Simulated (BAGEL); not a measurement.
# HF/STO-3G (density fitting with cc-pvqz-jkfit) run of CH3NO (formaldoxime)

What is the vertical singlet–triplet gap of CH3NO (formaldoxime) at HF/STO-3G (density fitting with cc-pvqz-jkfit)? 

The calculation is run with BAGEL 1.2.2.

## 1. The molecule

CH3NO has 6 atoms, charge 0, and is taken as a singlet. As SMILES, `C=NO`. Geometry: relaxed at PBE0-D4/def2-TZVP. This is one conformer, not always the lowest.

Bond lengths: C1–N2 1.263 Å, N2–O3 1.378 Å, C1–H4 1.083 Å, C1–H5 1.089 Å, O3–H6 0.961 Å. Angles: C1–N2–O3 112.0°, N2–C1–H4 116.5°, N2–C1–H5 122.7°, N2–O3–H6 103.2°, H4–C1–H5 120.7°.

## 2. A single-point energy at HF/STO-3G (density fitting with cc-pvqz-jkfit)

Contents of input.json:

```json
{ "bagel" : [

{
  "title" : "molecule",
  "basis" : "sto-3g",
  "df_basis" : "cc-pvqz-jkfit",
  "angstrom" : "true",
  "geometry" : [
    { "atom" : "C", "xyz" : [      -0.641460,       0.275060,      -0.529500 ] },
    { "atom" : "N", "xyz" : [      -0.060370,      -0.588400,       0.185960 ] },
    { "atom" : "O", "xyz" : [       1.092090,      -0.094130,       0.757850 ] },
    { "atom" : "H", "xyz" : [      -1.557810,      -0.036720,      -1.015390 ] },
    { "atom" : "H", "xyz" : [      -0.256650,       1.285210,      -0.662960 ] },
    { "atom" : "H", "xyz" : [       1.424190,      -0.841030,       1.264030 ] }
  ]
},

{
  "title" : "hf"
},

{
  "title" : "print",
  "file" : "orbitals.molden",
  "orbitals" : "true"
}

]}
```

Started as:

```sh
$ BAGEL_NUM_THREADS=1 BAGEL input.json > input.out
```

The log of the run:

```text
* using 1 threads per process

  ===============================================================
  ===============================================================

  *** Geometry ***

  { "atom" : "C", "xyz" : [     -1.212184,      0.519788,     -1.000610 ] },
  { "atom" : "N", "xyz" : [     -0.114083,     -1.111915,      0.351413 ] },
  { "atom" : "O", "xyz" : [      2.063751,     -0.177880,      1.432129 ] },
  { "atom" : "H", "xyz" : [     -2.943834,     -0.069391,     -1.918809 ] },
  { "atom" : "H", "xyz" : [     -0.484998,      2.428695,     -1.252813 ] },
  { "atom" : "H", "xyz" : [      2.691329,     -1.589316,      2.388671 ] },

  Number of auxiliary basis functions:      471

  Since a DF basis is specified, we compute 2- and 3-index integrals:
    o Being stored without compression. Storage requirement is 0.001 GB

  Number of basis functions:       18
  Number of electrons      :       24

    * METHOD: MOLECULE                             0.10

  *** RHF ***

  === Nuclear Repulsion ===
    71.3377561241

      * DIIS with orbital gradients will be used.

  === RHF iteration (sto-3g) ===
      0       -166.61285689          0.01796198           0.01
      1       -166.64424206          0.00627700           0.00
      2       -166.64845859          0.00214702           0.00
      3       -166.64908856          0.00069285           0.00
      4       -166.64917031          0.00022694           0.00
      5       -166.64918159          0.00003196           0.00
      6       -166.64918180          0.00000832           0.00
      7       -166.64918182          0.00000214           0.00
      8       -166.64918182          0.00000075           0.00
      9       -166.64918182          0.00000025           0.00
     10       -166.64918182          0.00000005           0.00
     11       -166.64918182          0.00000002           0.00
     12       -166.64918182          0.00000001           0.00
    * SCF iteration converged.

    * Permanent dipole moment:
           (   -0.037251,    -0.034677,    -0.011308) a.u.

    * METHOD: HF                                   0.07

    * METHOD: PRINT                                0.00

  ===============================================================
```

It took 0.52 s on 1 thread of Intel Xeon 6975P-C (Granite Rapids), shared host; peak memory 0.081 GiB.

## 3. The triplet, same level

Contents of input.json:

```json
{ "bagel": [

{
  "title": "molecule",
  "basis": "sto-3g",
  "df_basis": "cc-pvqz-jkfit",
  "angstrom": true,
  "geometry": [
    { "atom": "C", "xyz": [   -0.641460,    0.275060,   -0.529500 ] },
    { "atom": "N", "xyz": [   -0.060370,   -0.588400,    0.185960 ] },
    { "atom": "O", "xyz": [    1.092090,   -0.094130,    0.757850 ] },
    { "atom": "H", "xyz": [   -1.557810,   -0.036720,   -1.015390 ] },
    { "atom": "H", "xyz": [   -0.256650,    1.285210,   -0.662960 ] },
    { "atom": "H", "xyz": [    1.424190,   -0.841030,    1.264030 ] }
  ]
},
{ "title": "uhf", "nopen": 2 },
{ "title": "print", "file": "orbitals.molden", "orbitals": true }

]}
```

Started as:

```sh
$ BAGEL_NUM_THREADS=1 BAGEL input.json > input.out
```

The log of the run:

```text
* using 1 threads per process

  ===============================================================
  ===============================================================

  *** Geometry ***

  { "atom" : "C", "xyz" : [     -1.212184,      0.519788,     -1.000610 ] },
  { "atom" : "N", "xyz" : [     -0.114083,     -1.111915,      0.351413 ] },
  { "atom" : "O", "xyz" : [      2.063751,     -0.177880,      1.432129 ] },
  { "atom" : "H", "xyz" : [     -2.943834,     -0.069391,     -1.918809 ] },
  { "atom" : "H", "xyz" : [     -0.484998,      2.428695,     -1.252813 ] },
  { "atom" : "H", "xyz" : [      2.691329,     -1.589316,      2.388671 ] },

  Number of auxiliary basis functions:      471

  Since a DF basis is specified, we compute 2- and 3-index integrals:
    o Being stored without compression. Storage requirement is 0.001 GB

  Number of basis functions:       18
  Number of electrons      :       24

    * METHOD: MOLECULE                             0.10

  *** Open-shell HF ***

  === Nuclear Repulsion ===
    71.3377561241

      * DIIS with orbital gradients will be used.

  === UHF iteration (sto-3g) ===
      0       -166.47420614          0.02736952           0.01
      1       -166.50021667          0.01239166           0.01
      2       -166.50649777          0.00545418           0.01
      3       -166.50957475          0.00531654           0.01
      4       -166.51274337          0.00386829           0.01
      5       -166.51558363          0.00195134           0.01
      6       -166.51573795          0.00106488           0.01
      7       -166.51582809          0.00028027           0.01
      8       -166.51584074          0.00001618           0.01
      9       -166.51584588          0.00001211           0.01
     10       -166.51584770          0.00000296           0.01
     11       -166.51584797          0.00000079           0.01
     12       -166.51584798          0.00000021           0.01
     13       -166.51584798          0.00000009           0.01
     14       -166.51584798          0.00000002           0.01
     15       -166.51584798          0.00000001           0.01
    * SCF iteration converged.

    * S^2 (UHF) is 2.0160

    * Permanent dipole moment:
           (   -0.123381,    -0.010667,    -0.077454) a.u.

    * METHOD: UHF                                  0.16

    * METHOD: PRINT                                0.00

  ===============================================================
```

It took 0.56 s on 1 thread of Intel Xeon 6975P-C (Granite Rapids), shared host; peak memory 0.081 GiB.

## 4. Summary of results

Level: HF/STO-3G (density fitting with cc-pvqz-jkfit).

| quantity | value |
| --- | --- |
| singlet: total energy | -166.64918 Eh |
| singlet: dipole moment | 0.13 D |
| singlet: HOMO energy | -8.95 eV |
| singlet: LUMO energy | 8.13 eV |
| singlet: HOMO–LUMO gap | 17.08 eV |
| triplet: total energy | -166.51585 Eh |
| triplet: dipole moment | 0.37 D |
| triplet: ⟨S²⟩ | 2.016 |
| vertical energy of the triplet above the singlet | 3.628 eV |

What this shows: At this shape the triplet lies 3.63 eV (84 kcal/mol) above the singlet. In a minimal basis such a difference can be off by several eV, whatever the method.
